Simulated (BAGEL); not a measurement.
# UHF/6-31G(d) (density fitting with qzvpp-jkfit, spherical functions) run of C2HF3 (SMILES [CH]C(F)(F)F)

What is the energy change on altering one bond length of C2HF3 at UHF/6-31G* (density fitting with qzvpp-jkfit, spherical functions)? 

Program for the calculation: BAGEL 1.2.2.

1 further run of the same task is left out (set aside as unsound or not needed).

### 1 Starting point

The species is C2HF3 (6 atoms), meant as a triplet with charge 0. As SMILES, `[CH]C(F)(F)F`. The shape is that of a GFN2-xTB optimisation.

Bond lengths: C1–C2 1.446 Å, C2–F3 1.335 Å, C2–F4 1.359 Å, C2–F5 1.358 Å, C1–H6 1.064 Å. Angles: C1–C2–F3 114.0°, C1–C2–F4 112.1°, C1–C2–F5 112.2°, F3–C2–F4 106.4°, F3–C2–F5 106.4°, F4–C2–F5 105.1°, C2–C1–H6 134.9°.

### 2 A single-point energy at UHF/6-31G(d) (density fitting with qzvpp-jkfit, spherical functions)

The input, input.json:

```json
{ "bagel": [

{
  "title": "molecule",
  "basis": "6-31gs.json",
  "df_basis": "qzvpp-jkfit",
  "angstrom": true,
  "geometry": [
    { "atom": "C", "xyz": [   -0.824610,    0.594950,    0.441940 ] },
    { "atom": "C", "xyz": [    0.313230,   -0.199280,    0.034370 ] },
    { "atom": "F", "xyz": [    1.094090,   -0.587870,    1.045350 ] },
    { "atom": "F", "xyz": [   -0.060720,   -1.330240,   -0.619120 ] },
    { "atom": "F", "xyz": [    1.115890,    0.464600,   -0.837330 ] },
    { "atom": "H", "xyz": [   -1.637900,    1.057840,   -0.065210 ] }
  ]
},
{
  "title": "uhf",
  "nopen": 2
},
{
  "title": "print",
  "file": "orbitals.molden",
  "orbitals": true
}

]}
```

The basis set 6-31G* is read from a file made from the Basis Set Exchange's data (not shown).

Run with:

```bash
BAGEL_NUM_THREADS=1 BAGEL input.json > input.out
```

What it wrote:

```text
* using 1 threads per process

  ===============================================================
  ===============================================================

  *** Geometry ***

  { "atom" : "C", "xyz" : [     -1.558287,      1.124293,      0.835146 ] },
  { "atom" : "C", "xyz" : [      0.591919,     -0.376585,      0.064950 ] },
  { "atom" : "F", "xyz" : [      2.067530,     -1.110913,      1.975425 ] },
  { "atom" : "F", "xyz" : [     -0.114744,     -2.513789,     -1.169967 ] },
  { "atom" : "F", "xyz" : [      2.108726,      0.877967,     -1.582324 ] },
  { "atom" : "H", "xyz" : [     -3.095182,      1.999028,     -0.123229 ] },

  Number of auxiliary basis functions:      399

  Since a DF basis is specified, we compute 2- and 3-index integrals:
    o Being stored without compression. Storage requirement is 0.017 GB

  Number of basis functions:       72
  Number of electrons      :       40

    * METHOD: MOLECULE                             0.13

  *** Open-shell HF ***

  === Nuclear Repulsion ===
   182.0776187114

      * DIIS with orbital gradients will be used.

  === UHF iteration (6-31gs.json) ===
      0       -374.26065958          0.05288099           0.08
      1       -374.44062845          0.03473080           0.08
      2       -374.50086518          0.02101796           0.08
      3       -374.53455125          0.00162120           0.08
      4       -374.53565713          0.00040301           0.08
      5       -374.53575410          0.00014486           0.08
      6       -374.53577129          0.00004318           0.08
      7       -374.53577338          0.00001870           0.08
      8       -374.53577400          0.00000715           0.08
      9       -374.53577416          0.00000290           0.08
     10       -374.53577419          0.00000130           0.08
     11       -374.53577419          0.00000055           0.08
     12       -374.53577420          0.00000020           0.08
     13       -374.53577420          0.00000008           0.08
     14       -374.53577420          0.00000004           0.08
     15       -374.53577420          0.00000002           0.08
     16       -374.53577420          0.00000001           0.08
    * SCF iteration converged.

    * S^2 (UHF) is 2.0168

    * Permanent dipole moment:
           (    0.761469,    -0.510435,    -0.108528) a.u.

    * METHOD: UHF                                  1.42

    * METHOD: PRINT                                0.01

  ===============================================================
```

Wall time 1.7 s (1 thread of Arm Neoverse V2, shared host); peak memory 0.085 GiB.

### 3 The distorted shape

The input, job.json:

```json
{ "bagel" : [

{
  "title" : "molecule",
  "basis" : "6-31gs.json",
  "df_basis" : "qzvpp-jkfit",
  "angstrom" : true,
  "geometry" : [
    { "atom" : "C", "xyz" : [   -1.065388,    0.395802,    0.703429 ] },
    { "atom" : "C", "xyz" : [    0.072452,   -0.398428,    0.295859 ] },
    { "atom" : "F", "xyz" : [    0.853312,   -0.787018,    1.306839 ] },
    { "atom" : "F", "xyz" : [   -0.301498,   -1.529388,   -0.357631 ] },
    { "atom" : "F", "xyz" : [    1.115890,    0.464600,   -0.837330 ] },
    { "atom" : "H", "xyz" : [   -1.878678,    0.858692,    0.196279 ] }
  ]
},
{ "title" : "uhf", "nopen" : 2 },
{ "title" : "print", "file" : "orbitals.molden", "orbitals" : true }

]}
```

The basis set 6-31G* is read from a file made from the Basis Set Exchange's data (not shown).

Run with:

```bash
BAGEL_NUM_THREADS=1 BAGEL job.json > job.out
```

What it wrote:

```text
* using 1 threads per process

  ===============================================================
  ===============================================================

  *** Geometry ***

  { "atom" : "C", "xyz" : [     -2.013292,      0.747957,      1.329288 ] },
  { "atom" : "C", "xyz" : [      0.136914,     -0.752920,      0.559092 ] },
  { "atom" : "F", "xyz" : [      1.612526,     -1.487248,      2.469568 ] },
  { "atom" : "F", "xyz" : [     -0.569749,     -2.890124,     -0.675825 ] },
  { "atom" : "F", "xyz" : [      2.108726,      0.877967,     -1.582324 ] },
  { "atom" : "H", "xyz" : [     -3.550187,      1.622693,      0.370914 ] },

  Number of auxiliary basis functions:      399

  Since a DF basis is specified, we compute 2- and 3-index integrals:
    o Being stored without compression. Storage requirement is 0.017 GB

  Number of basis functions:       72
  Number of electrons      :       40

    * METHOD: MOLECULE                             0.13

  *** Open-shell HF ***

  === Nuclear Repulsion ===
   170.1260540606

      * DIIS with orbital gradients will be used.

  === UHF iteration (6-31gs.json) ===
      0       -374.08602434          0.05752768           0.07
      1       -374.26096858          0.04660818           0.07
      2       -374.35819264          0.03316060           0.08
      3       -374.45599404          0.00226797           0.08
      4       -374.45824969          0.00108852           0.08
      5       -374.45886621          0.00046420           0.08
      6       -374.45923069          0.00019491           0.08
      7       -374.45946261          0.00015034           0.08
      8       -374.45969114          0.00013588           0.07
      9       -374.46002730          0.00012928           0.08
     10       -374.46051083          0.00013353           0.08
     11       -374.46049944          0.00013537           0.08
     12       -374.46090352          0.00012707           0.08
     13       -374.46092907          0.00004308           0.08
     14       -374.46093526          0.00002815           0.08
     15       -374.46093589          0.00001378           0.08
     16       -374.46093682          0.00000492           0.08
     17       -374.46093675          0.00000260           0.08
     18       -374.46093673          0.00000219           0.08
     19       -374.46093678          0.00000181           0.08
     20       -374.46093685          0.00000059           0.08
     21       -374.46093685          0.00000031           0.08
     22       -374.46093685          0.00000020           0.08
     23       -374.46093685          0.00000011           0.08
     24       -374.46093685          0.00000004           0.08
     25       -374.46093685          0.00000003           0.08
     26       -374.46093685          0.00000002           0.08
     27       -374.46093685          0.00000001           0.08
     28       -374.46093685          0.00000000           0.08
    * SCF iteration converged.

    * S^2 (UHF) is 2.1228

    * Permanent dipole moment:
           (    1.138283,    -0.254943,    -0.472869) a.u.

    * METHOD: UHF                                  2.32

    * METHOD: PRINT                                0.01

  ===============================================================
```

Wall time 2.6 s (1 thread of Arm Neoverse V2, shared host); peak memory 0.086 GiB.

### 4 Results

Level: UHF/6-31G* (density fitting with qzvpp-jkfit, spherical functions).

| quantity | value |
| --- | --- |
| first shape: total energy | -374.53577 Eh |
| first shape: dipole moment | 2.35 D |
| first shape: ⟨S²⟩ | 2.017 |
| distorted shape: total energy | -374.46094 Eh |
| distorted shape: dipole moment | 3.20 D |
| distorted shape: ⟨S²⟩ | 2.123 |
| energy change with the C2–F5 bond stretched from 1.358 to 1.766 Å | 2.036 eV |

**Reading.** With the C2–F5 bond stretched from 1.358 to 1.766 Å the energy rises by 2.04 eV (196 kJ/mol). The first shape isn't relaxed at this level, so the change isn't measured from a minimum. ⟨S²⟩ (distorted shape) is 2.12 where a pure triplet has 2.00: the reference is spin-contaminated.
